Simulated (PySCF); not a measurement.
Compound: C4H5O (doublet state).
Numbering: `[O:1]=[C:2]1[CH:3][CH2:4][CH2:5]1` (hydrogens: H6 on C3; H7, H8 on C4; H9, H10 on C5)

The calculation used UKS B3LYP, pcH-1 on C H O, non-relativistic, mean-field spin-orbit, GIAO in PySCF. Isolated species at its GFN2-xTB geometry, gas phase. A GFN2-xTB geometry isn't a minimum of the functional, and hyperfine couplings can be far from their values at a DFT geometry. No stability test was run, so a lower SCF solution isn't excluded.

Principal values of hyperfine tensors in MHz (contact and dipolar terms together), for some of the nuclei:

| atom | isotope | A1 | A2 | A3 |
| --- | --- | --- | --- | --- |
| H7 | 1H | 108.91 | 109.98 | 121.21 |
| C3 | 13C | 7.00 | 8.25 | 199.25 |
| H6 | 1H | -79.46 | -52.01 | -18.63 |
| C2 | 13C | -49.91 | -37.10 | -27.74 |
| C4 | 13C | -30.94 | -27.02 | -25.88 |
| O1 | 17O | -106.61 | 25.04 | 26.13 |
| H9 | 1H | -10.45 | -9.28 | -3.21 |
| H10 | 1H | 3.16 | 4.07 | 9.35 |

(1) Split each tensor into its isotropic and traceless parts, and turn a_iso into mT with g = 2.0049.

(2) What spin density at the nucleus of O1 lies behind its contact coupling (g_N = -0.75752)?

(3) H8 (1H, g_N = 5.58569) isn't in the table. Its spin density at the nucleus is 0.02248 bohr⁻³. What is its contact coupling?

(4) Which nucleus of the table has the largest anisotropic coupling, and what is its form?

(5) What first-order splitting does H7 cause when the field lies along A1, A2 or A3 of its tensor (g taken as isotropic, no quadrupole term)?

Answers

(1) a_iso is a third of the trace, T = A − a_iso, and a(mT) = a(MHz)/(g × 13.996).

```json
{"atom": "H7", "a_iso (MHz)": "113.37", "a_iso (mT)": "4.040", "T1": "-4.45", "T2": "-3.39", "T3": "7.84"}
{"atom": "C3", "a_iso (MHz)": "71.50", "a_iso (mT)": "2.548", "T1": "-64.50", "T2": "-63.25", "T3": "127.75"}
{"atom": "H6", "a_iso (MHz)": "-50.03", "a_iso (mT)": "-1.783", "T1": "-29.43", "T2": "-1.98", "T3": "31.40"}
{"atom": "C2", "a_iso (MHz)": "-38.25", "a_iso (mT)": "-1.363", "T1": "-11.66", "T2": "1.15", "T3": "10.51"}
{"atom": "C4", "a_iso (MHz)": "-27.95", "a_iso (mT)": "-0.996", "T1": "-3.00", "T2": "0.93", "T3": "2.07"}
{"atom": "O1", "a_iso (MHz)": "-18.48", "a_iso (mT)": "-0.659", "T1": "-88.13", "T2": "43.52", "T3": "44.61"}
{"atom": "H9", "a_iso (MHz)": "-7.65", "a_iso (mT)": "-0.273", "T1": "-2.80", "T2": "-1.64", "T3": "4.44"}
{"atom": "H10", "a_iso (MHz)": "5.53", "a_iso (mT)": "0.197", "T1": "-2.37", "T2": "-1.46", "T3": "3.82"}
```

(2) a_FC = 800.24 MHz bohr³ × g_N × ρ(0)/(2S). With a_FC = -18.48 MHz and 2S = 1, ρ(0) = 0.03049 bohr⁻³. The nuclear moment is negative, so coupling and spin density have opposite signs.

(3) By the same relation, a_FC = 100.5 MHz. Its full tensor has the principal values 96.15, 97.64, 107.62 MHz.

(4) C3: -64.5, -63.3, 127.7 MHz, axial, in the ratio −1:−1:+2, the form that spin in one p orbital centred on that nucleus gives.

(5) 2 lines (I = 1/2), spaced by |A_i|/(g × 13.996): 3.88, 3.92, 4.32 mT along the axes of A1, A2 and A3.

Hardware: one thread, x86-64 server, no GPU, on a shared host. Cost: 24 s.
